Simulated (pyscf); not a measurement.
PySCF, gas phase, ωB97X-D3(BJ)/def2-SVP geometries.

For `[NH2][SiH][NH][SiH2][NH2]` [doublet] + `[H][H]` -> `[NH2][SiH2][NH][SiH2][NH2]` + `[H]` [doublet], a hydrogen abstraction (doublet surface; H–H broken, H–Si formed), PBE/def2-TZVP gives ΔE‡ = 15.9 kcal/mol and ΔE = +15.6 kcal/mol (zero: the separated reactants). In which direction and how far do B3LYP-D3(BJ)/def2-TZVP, M06-2X/def2-TZVP, ωB97M-D3(BJ)/def2-TZVP move these?

B3LYP-D3(BJ): ΔE‡ = 16.1 kcal/mol, ΔE = +15.9 kcal/mol; M06-2X: ΔE‡ = 18.7 kcal/mol, ΔE = +13.7 kcal/mol; ωB97M-D3(BJ): ΔE‡ = 15.7 kcal/mol, ΔE = +11.1 kcal/mol. PBE's barrier lies close to those of B3LYP-D3(BJ) and ωB97M-D3(BJ), and 2.8 kcal/mol below that of M06-2X. Its reaction energy lies among theirs. One saddle was located; it need not be the lowest between these sides. The angle at the transferred H is 170°.
